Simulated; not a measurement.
# One shape, several levels: doublet [SiH2]−

Aim: a comparison of 4 runs (U-revPBE/3-21G, UB3LYP/3-21G, U-r2SCAN0/cc-pVDZ, UBCCD(T)/3-21G) of doublet [SiH2]−. 

The calculation is run with an electronic-structure code.

61 further runs of the same task are left out: 61 set aside as unsound or not needed.

## (1) The structure to begin with

[SiH2]− has 3 atoms, charge -1, and is taken as a doublet. SMILES of the parent species: `[H][Si][H]`. The shape is that of a GFN2-xTB optimisation. That shape belongs to the parent species and isn't relaxed for this state.

Bond lengths: Si1–H2 1.486 Å, Si1–H3 1.485 Å. Angles: H2–Si1–H3 97.1°.

## (2) The energy at U-revPBE/3-21G (run 1)

input.yaml reads:

```yaml
crystal:
  periodic: [false, false, false]
  atoms:
    - symbol: Si
      position_ang: [0.005220, -0.008160, -0.655700]
    - symbol: H
      position_ang: [1.110230, -0.020010, 0.337410]
    - symbol: H
      position_ang: [-1.115450, 0.028170, 0.318290]
basis:
  gaussian:
    orbitals: 3-21G.json
total_charge: -1
accuracy: high
hamiltonian:
  xc: {name: revPBE}
magnetization:
  spin_polarized: true
  initial_magnetization: 1
```

The basis set 3-21G is read from a file made from the Basis Set Exchange's data (not shown).

On the command line:

```
$ dft run input.yaml --threads 1 --pin off --max-ram 2610MiB --events-out events.jsonl --progress --plain --runs-dir runs
```

Output:

```text
Warning: RAYON_NUM_THREADS=1 ignored (pool sized by the plan → 1); use --threads N
Functional definition: revPBE
  name "revPBE"
  parameter kappa = 1.245
  parameter beta = 0.06672455060314922
  exchange = pbe_x(kappa = kappa, mu = beta*pi^2/3)
  correlation = pbe_c(beta = beta)
330 factors; integrals over basis functions are off by at most 2.8e-9 eV
mean field evaluation 1: about -7864.7633 eV, gradient 4.0e0 eV
mean field evaluation 2: about -7864.8363 eV, gradient 2.4e0 eV
mean field evaluation 4: about -7864.8758 eV, gradient 5.9e-2 eV
mean field evaluation 8: about -7864.8718 eV, gradient 1.6e-3 eV
mean field evaluation 16: about -7864.8718 eV, gradient 1.6e-8 eV
mean field -7864.87180353 eV, -289.0287077781 hartree, gradient 1.5e-8 eV, S^2 0.752122; 0 other end points of the search recorded, 0 dependent functions left out
reference -7864.87180617 eV, -289.0287078751 hartree; 9, 8 occupied and 8, 9 virtual orbitals, 330 factors
Total energy: -7864.87180617 eV, -289.0287078751 hartree
```

Run time: 0.99 s. Hardware: 1 thread of Arm Neoverse V1, shared host; peak memory 0.097 GiB.

## (3) A single-point energy at UB3LYP/3-21G (run 2)

job.yaml reads:

```yaml
basis:
  gaussian: {orbitals: 3-21G.json}
crystal:
  periodic: [false, false, false]
  atoms:
    - {symbol: Si, position_ang: [0.005220, -0.008160, -0.655700]}
    - {symbol: H, position_ang: [1.110230, -0.020010, 0.337410]}
    - {symbol: H, position_ang: [-1.115450, 0.028170, 0.318290]}
total_charge: -1
accuracy: high
hamiltonian: {xc: {name: B3LYP}}
magnetization: {spin_polarized: true, initial_magnetization: 1}
```

The basis set 3-21G is read from a file made from the Basis Set Exchange's data (not shown).

On the command line:

```
$ dft run job.yaml --threads 1 --pin off --max-ram 2610MiB --events-out events.jsonl --progress --plain --runs-dir runs
```

Output:

```text
Warning: RAYON_NUM_THREADS=1 ignored (pool sized by the plan → 1); use --threads N
Functional definition: B3LYP
  name "B3LYP"
  parameter a0 = 0.2
  parameter ax = 0.72
  parameter ac = 0.81
  exchange = (1 - a0 - ax)*slater_x + ax*b88_x + a0*exact_x
  correlation = (1 - ac)*vwn_rpa_c + ac*lyp_c
330 factors; integrals over basis functions are off by at most 2.8e-9 eV
mean field evaluation 1: about -7867.0857 eV, gradient 3.2e0 eV
mean field evaluation 2: about -7867.1513 eV, gradient 1.5e0 eV
mean field evaluation 4: about -7867.1666 eV, gradient 6.9e-2 eV
mean field evaluation 8: about -7867.1618 eV, gradient 2.4e-3 eV
mean field evaluation 16: about -7867.1618 eV, gradient 3.1e-8 eV
mean field -7867.16177313 eV, -289.1128626089 hartree, gradient 3.1e-8 eV, S^2 0.751851; 0 other end points of the search recorded, 0 dependent functions left out
reference -7867.16179897 eV, -289.1128635583 hartree; 9, 8 occupied and 8, 9 virtual orbitals, 330 factors
Total energy: -7867.16179897 eV, -289.1128635583 hartree
```

Wall time 1 s (1 thread of Arm Neoverse V1, shared host); peak memory 0.099 GiB.

## (4) A single-point energy at U-r2SCAN0/cc-pVDZ (run 3)

in.yaml reads:

```yaml
crystal:
  periodic: [false, false, false]
  atoms:
    - symbol: Si
      position_ang: [0.005220, -0.008160, -0.655700]
    - symbol: H
      position_ang: [1.110230, -0.020010, 0.337410]
    - symbol: H
      position_ang: [-1.115450, 0.028170, 0.318290]
basis:
  gaussian:
    orbitals: cc-pVDZ
magnetization:
  spin_polarized: true
  initial_magnetization: 1
accuracy: high
hamiltonian:
  xc: {name: r2SCAN0}
total_charge: -1
```

On the command line:

```
$ dft run in.yaml --threads 1 --pin off --max-ram 2610MiB --events-out events.jsonl --progress --plain --runs-dir runs
```

Output:

```text
Warning: RAYON_NUM_THREADS=1 ignored (pool sized by the plan → 1); use --threads N
Functional definition: r2SCAN0
  name "r2SCAN0"
  parameter a = 0.25
  parameter k0 = 0.174
  parameter k1 = 0.065
  parameter a1 = 4.9479
  exchange = (1 - a)*r2scan_x(k0 = k0, k1 = k1, a1 = a1) + a*exact_x
  correlation = r2scan_c
555 factors; integrals over basis functions are off by at most 2.7e-9 eV
mean field evaluation 1: about -7907.5298 eV, gradient 3.6e0 eV
mean field evaluation 2: about -7907.6386 eV, gradient 1.3e0 eV
mean field evaluation 4: about -7907.6747 eV, gradient 4.6e-1 eV
mean field evaluation 8: about -7907.6773 eV, gradient 8.3e-3 eV
mean field evaluation 16: about -7907.6774 eV, gradient 2.9e-5 eV
mean field -7907.67735094 eV, -290.6017826309 hartree, gradient 3.5e-8 eV, S^2 0.759158; 0 other end points of the search recorded, 0 dependent functions left out
reference -7907.67735223 eV, -290.6017826782 hartree; 9, 8 occupied and 19, 20 virtual orbitals, 555 factors
Total energy: -7907.67735223 eV, -290.6017826782 hartree
```

Wall time 4.5 s (1 thread of Arm Neoverse V1, shared host); peak memory 0.16 GiB.

## (5) The energy at UBCCD(T)/3-21G (run 4)

molecule.yaml reads:

```yaml
basis:
  gaussian: {orbitals: 3-21G.json}
crystal:
  periodic: [false, false, false]
  atoms:
    - symbol: Si
      position_ang: [0.005220, -0.008160, -0.655700]
    - symbol: H
      position_ang: [1.110230, -0.020010, 0.337410]
    - symbol: H
      position_ang: [-1.115450, 0.028170, 0.318290]
total_charge: -1
magnetization: {spin_polarized: true, initial_magnetization: 1}
correlation: {method: bccd_t, frozen_orbitals: {H: 0, Si: 5}}
accuracy: high
scf: {omitted_lower_state_checks: [cluster_reference, increment]}
```

The basis set 3-21G is read from a file made from the Basis Set Exchange's data (not shown).

On the command line:

```
$ dft run molecule.yaml --threads 1 --pin off --max-ram 2610MiB --events-out events.jsonl --progress --plain --runs-dir runs
```

Output (excerpt; [...] marks lines left out):

```text
Warning: RAYON_NUM_THREADS=1 ignored (pool sized by the plan → 1); use --threads N
Functional definition: HF
  name "HF"
[...]
330 factors; integrals over basis functions are off by at most 2.8e-9 eV
[...]
mean field -7850.31821607 eV, -288.4938733038 hartree, gradient 1.2e-8 eV, S^2 0.757554; 0 other end points of the search recorded, 0 dependent functions left out
5 core orbitals not correlated: weight in the atoms' cores, before any rotation towards them, 1.000 or more for the frozen orbitals, at most 0.000 for the correlated occupied ones
reference -7850.31821607 eV, -288.4938733038 hartree; 4, 3 occupied and 8, 9 virtual orbitals, 330 factors
second order -1.19406240 eV of doubles, -0.00000000 eV of singles
cycle   1  -1.49673919 eV  change   -3.0e-1 eV  update   4.7e-2
[...]
cycle  19  -1.63885033 eV  change  -2.5e-10 eV  update  4.6e-10
perturbative correction -0.01547551 eV, -0.0005687145 hartree
Total energy: -7851.97254191 eV, -288.5546686571 hartree
Checks for a lower state left out: cluster_reference, increment
```

It took 0.36 s on 1 thread of Arm Neoverse V1, shared host.

## (6) The series

| run | level | frozen core orbitals | energy (Eh) | ⟨S²⟩ | wall time |
| --- | --- | --- | --- | --- | --- |
| 1 | U-revPBE/3-21G | – | -289.028708 | 0.752 | 0.99 s |
| 2 | UB3LYP/3-21G | – | -289.112864 | 0.752 | 1 s |
| 3 | U-r2SCAN0/cc-pVDZ | – | -290.601783 | 0.759 | 4.5 s |
| 4 | UBCCD(T)/3-21G | 5 | -288.554669 | 0.758 | 0.36 s |

## (7) Summary of results

| quantity | value |
| --- | --- |
| run 4: total energy | -288.55467 Eh |
| run 4: correlation energy (5 core orbitals frozen) | -60.8 mEh |
| run 4: (T) correction | -0.57 mEh |
| run 4: ⟨S²⟩ of the reference determinant | 0.758 |

Totals of different functionals can't be ranked against each other. All runs together took 6.9 s, the longest 4.5 s.
